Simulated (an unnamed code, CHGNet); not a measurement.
For chalcopyrite AgInSe₂, the machine-learned potential CHGNet 0.3.0 (trained on PBE and PBE+U data) gives:

| Quantity | Result |
|---|---|
| lattice constant a | 6.218 Å |
| lattice parameter c | 11.989 Å |

Problem. What does HSE06 (unnamed code, plane waves, PAW) give for the same quantities?

Solution. 
- lattice constant a: 6.163 Å (drops by 0.9 %)
- lattice parameter c: 11.909 Å (falls by 0.7 %)

Changes are worked out from the printed values.

Unless a cell is named, each level is at its own relaxed cell (CHGNet 0.3.0 28.97, HSE06 28.27 Å³/atom).

Caveats: the relaxation could not lower the start's symmetry, so the cell can be a saddle point above a distorted one (CHGNet 0.3.0, HSE06). The unnamed code's density-functional and Hartree–Fock values are scalar-relativistic unless marked +SOC, with PAW data made under PBE.
